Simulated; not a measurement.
## Structure relaxation of Zn₃C

Level of theory: DFT PBE, scalar-relativistic, plane waves, PAW. Cutoff 420 eV, Γ-centred k mesh, Gaussian smearing, no spin polarisation in the final step.

The start puts Zn₃C on the A15 structure type (Pm-3n, No. 223), with C in place of Si, Zn in place of Cr, at a guessed volume.

```yaml
crystal:
  lattice:
    - [4.69063, 0.00000, 0.00000]
    - [0.00000, 4.69063, 0.00000]
    - [0.00000, 0.00000, 4.69063]
  atoms:
    - { symbol: Zn, position: [0.00000, 0.50000, 0.25000] }
    - { symbol: Zn, position: [0.00000, 0.50000, 0.75000] }
    - { symbol: Zn, position: [0.25000, 0.00000, 0.50000] }
    - { symbol: Zn, position: [0.75000, 0.00000, 0.50000] }
    - { symbol: Zn, position: [0.50000, 0.75000, 0.00000] }
    - { symbol: Zn, position: [0.50000, 0.25000, 0.00000] }
    - { symbol: C, position: [0.00000, 0.00000, 0.00000] }
    - { symbol: C, position: [0.50000, 0.50000, 0.50000] }
```

Cell and atoms relax at zero pressure; the relaxation can't lower the symmetry of the start.

Energies over the elements count from the elements' standard structures at the same level, with no empirical corrections.

Question: What does it relax into?

Answer: It keeps Pm-3n (No. 223). The result has the A15 structure. Conventional cell: a = 4.722 Å. Zn has 2 Zn at 2.36 Å, 4 C at 2.64 Å and 8 Zn at 2.89 Å; C has 12 Zn at 2.64 Å.

```xyz
8
Lattice="4.7223 0.0000 0.0000 0.0000 4.7223 0.0000 0.0000 0.0000 4.7223" Properties=species:S:1:pos:R:3 pbc="T T T"
Zn    0.0000    2.3612    1.1806
Zn    0.0000    2.3612    3.5417
Zn    1.1806    0.0000    2.3612
Zn    3.5417    0.0000    2.3612
Zn    2.3612    3.5417    0.0000
Zn    2.3612    1.1806    0.0000
C     0.0000    0.0000    0.0000
C     2.3612    2.3612    2.3612
```

Question: What are its volume, energy, density and gap?

Answer: The volume per atom is 13.16 Å³, the density is 6.56 g/cm³ and the energy over the elements is 1.08 eV/atom. The gap on the 8×8×8 mesh is 0 eV (a metal).

The final run used a 8×8×8 mesh on its 8-atom cell and 0.10 eV smearing. For metals, differences of a few meV/atom aren't resolved. A later test with randomly moved atoms lowered the energy by 486 meV/atom on a coarse mesh, so it isn't stable against such moves and is likely a saddle point held by symmetry. The steps took roughly 14 core-seconds in all.

Cost: 5 runs of about 9.5 core-minutes in all, on AMD EPYC 9B45 (Zen 5) (shared hosts).